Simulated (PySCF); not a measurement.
Match the calculated data to a structure.

All candidates are C3H3F3.

| technique | computed result |
| --- | --- |
| UV, first state | lowest singlet excitation: 7.48 eV (166 nm, f = 0.371) [TDDFT CAM-B3LYP/def2-SVPD] |
| Rotational structure | rotational constants A, B, C: 8.542, 1.881, 1.630 GHz [PBE0-D3(BJ)/def2-SVP] |
| Triplet | lowest triplet excitation (Tamm–Dancoff): 4.37 eV [TDA CAM-B3LYP/def2-SVPD] |
| Valence photoelectron | vertical ionisation energy: 10.80 eV [ΔSCF CAM-B3LYP/def2-SVPD] |
| Couplings | largest of the computed one-bond spin–spin couplings (means over like bonds): 19F–13C -349.6, 19F–13C -302.3 (×2), 13C–1H +208.7, 13C–1H +189.7, 13C–1H +169.4, 13C–13C +98.9, 13C–13C +64.7 Hz [B3LYP/pcJ-1] |
| 13C NMR | chemical shifts (computed TMS as zero) by class: 167.5 (1 C), 123.5 (1 C), 114.9 (1 C) ppm [GIAO PBE/pcSseg-2] |
| NMR, other nuclei | isotropic shieldings of nuclei other than C and H, by class: 272 (1 F), 291 (2 F) ppm [GIAO PBE/pcSseg-2] |
| Polarisability | 40.3 au [CAM-B3LYP/def2-SVPD] |

Gas-phase values; electronic properties from PySCF, density fitting. Levels stand in brackets. Geometry: PBE0-D3(BJ)/def2-SVP, one conformer, isolated molecule. NMR values are class means; diastereotopic atoms form classes of their own.

Problem. Which candidate is it?
A. `F/C=C/C(F)F`
B. `F/C=C(\F)CF`
C. `F/C=C\C(F)F`

Solution. A. It is `F/C=C/C(F)F`. Numbering: `[F:1]/[CH:2]=[CH:3]/[CH:4]([F:5])[F:6]`. Its formula, C3H3F3, gives 1 degree of unsaturation: 0 rings and 1 π bond in the structure found. 3 carbons fall into 3 classes; from least to most shielded: vinylic C–F carbon [C2] (167.5 ppm), CHF2 carbon [C4] (123.5 ppm), alkene CH carbon [C3] (114.9 ppm). The other shieldings belong to: 272 ppm, vinyl fluorine [F1]; 291 ppm, fluorine of a CF2 group [F5/F6]. The couplings run between: -349.6 Hz, vinyl fluorine [F1] and vinylic C–F carbon [C2]; -302.3 Hz, fluorine of a CF2 group [F5] and CHF2 carbon [C4] (with 1 like pair); +208.7 Hz, vinylic C–F carbon [C2] and its hydrogen; +189.7 Hz, CHF2 carbon [C4] and its hydrogen; +169.4 Hz, alkene CH carbon [C3] and its hydrogen; +98.9 Hz, vinylic C–F carbon [C2] and alkene CH carbon [C3]; +64.7 Hz, alkene CH carbon [C3] and CHF2 carbon [C4]. The first electron is taken from the HOMO, whose largest Löwdin shares are 0.39 on the alkene CH carbon, 0.30 on the vinylic C–F carbon, 0.15 on the vinyl fluorine and 0.06 on the CHF2 carbon. The optimised geometry has point group C1 and is an asymmetric top.

The others, at the same levels:
- `F/C=C\C(F)F` fails: its computed 13C shifts are 164.8 (1 C), 119.4 (1 C), 116.4 (1 C) ppm, vertical ionisation energy is 10.97 eV (against 10.80 eV) and rotational constant A is 6.889 GHz (against 8.542 GHz).
- `F/C=C(\F)CF` fails: its computed 13C shifts are 155.9 (1 C), 143.3 (1 C), 84.4 (1 C) ppm, lowest singlet excitation is 6.51 eV (190 nm, f = 0.011) (against 7.48 eV) and vertical ionisation energy is 10.12 eV (against 10.80 eV).

Each candidate is one conformer, not necessarily the lowest. The conformers computed, where there is a choice (atom-mapped SMILES and torsion angles):
- `[F:1]/[CH:2]=[CH:3]/[CH:4]([F:5])[F:6]`: C2–C3–C4–F5 -122°
- `[F:1]/[CH:2]=[CH:3]\[CH:4]([F:5])[F:6]`: C2–C3–C4–F5 -121°
- `[F:1]/[CH:2]=[C:3](\[F:4])[CH2:5][F:6]`: C2–C3–C5–F6 2°

One-bond C–F couplings are unscaled; at this level they come out some 30 % too large in size.

Wall times with 9 atoms in the input: B3LYP/pcJ-1 indirect spin-spin coupling, 34 s; PBE0-D3(BJ)/def2-SVP geometry optimisation (2 runs), 28 to 56 s each; PBE/pcSseg-2 NMR shielding (3 runs), 36 to 56 s each; TDDFT CAM-B3LYP/def2-SVPD (3 runs), 38 to 64 s each. They ran on one thread of Arm Neoverse N1 or Arm Neoverse V1. Each time covers all that its run computed. The hosts were shared, so the times are rough.
